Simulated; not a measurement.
The input, for the program:

```yaml
crystal:
  periodic: [false, false, false]
  atoms:
    - {symbol: B, position_ang: [0.000000, 0.000000, 1.449714]}
    - {symbol: O, position_ang: [0.000000, 0.000000, 0.177643]}
    - {symbol: H, position_ang: [0.000000, 0.000000, -1.627357]}
basis:
  gaussian: {orbitals: 6-31G}
correlation: {method: fic_mrcisd_q, electrons: valence, active_space: {window: {electrons: 6, orbitals: 7}}}
```

```sh
$ dft run in.yaml --threads 1 --pin off --events-out ev --progress --plain --max-ram 2393MiB
```

Problem. Roughly how long does this take on 1 thread of Intel Xeon Platinum 8488C, shared host, and how much host memory?

Solution. 7 s wall and 0.16 GiB.

```
233 factors; integrals over basis functions are off by at most 2.1e-4 eV
mean field evaluation 1: about -2714.9002 eV, gradient 3.4e1 eV
mean field evaluation 2: about -2714.9040 eV, gradient 3.4e1 eV
mean field evaluation 4: about -2717.3980 eV, gradient 1.8e0 eV
mean field evaluation 8: about -2717.4114 eV, gradient 1.2e-4 eV
mean field evaluation 16: about -2717.3801 eV, gradient 2.5e0 eV
mean field -2717.41136955 eV, -99.8630259032 hartree, gradient 4.5e-6 eV, S^2 0.000000; 1 other end points of the search recorded, 0 dependent functions left out; unrestricted orbitals would lower it
reference -2717.41136955 eV, -99.8630259032 hartree; 7, 7 occupied and 13, 13 virtual orbitals, 233 factors
state -2722.01895553 eV, -100.0323515649 hartree
contracted CI cycle   1: correlation 0.00000000 eV, 0.0000000000 hartree, residual 1.56e1 eV
contracted CI cycle   2: correlation -2.80291996 eV, -0.1030054085 hartree, residual 2.86e0 eV
contracted CI cycle   3: correlation -2.94193205 eV, -0.1081140089 hartree, residual 1.01e0 eV
contracted CI cycle   4: correlation -2.96051950 eV, -0.1087970848 hartree, residual 4.27e-1 eV
contracted CI cycle   5: correlation -2.96473224 eV, -0.1089519003 hartree, residual 2.08e-1 eV
contracted CI cycle   6: correlation -2.96543346 eV, -0.1089776696 hartree, residual 7.17e-2 eV
contracted CI cycle   7: correlation -2.96551729 eV, -0.1089807503 hartree, residual 2.11e-2 eV
contracted CI cycle   8: correlation -2.96552399 eV, -0.1089809964 hartree, residual 5.88e-3 eV
contracted CI cycle   9: correlation -2.96552458 eV, -0.1089810182 hartree, residual 1.94e-3 eV
contracted CI cycle  10: correlation -2.96552464 eV, -0.1089810203 hartree, residual 5.44e-4 eV
state -2722.01895553 eV, -100.0323515649 hartree; corrected -2725.13801025 eV, -100.1469747119 hartree
Total energy: -2725.13801025 eV, -100.1469747119 hartree
```

Natural occupations: 1.9362 1.9283 1.2511 0.7480 0.0690 0.0640 0.0033.
